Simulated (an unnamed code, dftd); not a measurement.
Reaction: C3H6 (SMILES C=CC) → C3H5 (SMILES C=[C]C, doublet) + H (doublet) (the C-H bond breaks)
Each species at its own B3LYP-D3(BJ)/def2-TZVP minimum (unnamed code).

Quantity: bond dissociation energy (0 K, harmonic B3LYP-D3(BJ) zero-point energies), in kcal/mol. Radicals and triplets start from unrestricted determinants; spin-orbit coupling is neglected. Cores are frozen in correlated methods. Rows without X2C or -DK are non-relativistic. CBS(X,Y): correlation extrapolated as X^-3, Hartree-Fock from the larger set. A bracket is a step between two methods taken in the basis named. Functionals run without relativity, which enters their misses. Double hybrids freeze cores in their MP2 part. 'core' is core correlation in cc-pwCVTZ, 'X2C' scalar relativity in cc-pVTZ-DK, both at CCSD(T). Where a partner has so few electrons that a lower coupled-cluster level is exact, that level stands in. The UHF reference of C3H5 (C=[C]C, doublet) is spin-contaminated (<S^2> up to 0.16 over the pure value in the sets run).

Compared with CCSD(T)/CBS(cc-pVTZ,cc-pVQZ) + [CCSDT(Q) - CCSD(T)]/cc-pVDZ + core + X2C (unnamed code): 106.2 kcal/mol.

Costs are rough ratios of core time, to one figure, on one kind of shared machine, summed over the single points of the molecules; atoms, geometries and frequencies are left out. The first row took roughly 10 core seconds; short runs hold start-up time.

```csv
level,program,cost relative to the first row,difference (kcal/mol)
PBE0-D3(BJ)/def2-TZVPD,unnamed code + dftd3,1,-4.9
PBE0-D4/def2-TZVPD,unnamed code + dftd4,1,-5.0
CAM-B3LYP-D3(BJ)/def2-TZVPD,unnamed code + dftd3,1,-2.3
B2PLYP-D4/def2-TZVPD,unnamed code + dftd4,2,-2.7
wB97X-V/def2-TZVPD,unnamed code,2,-1.4
wB97M-V/def2-TZVPD,unnamed code,2,-0.8
CCSD(T)/cc-pVTZ,unnamed code,9,-0.8
```

The dearest row costs roughly 9 times the first. Costs within a factor of two don't rank. The table holds for this case alone.
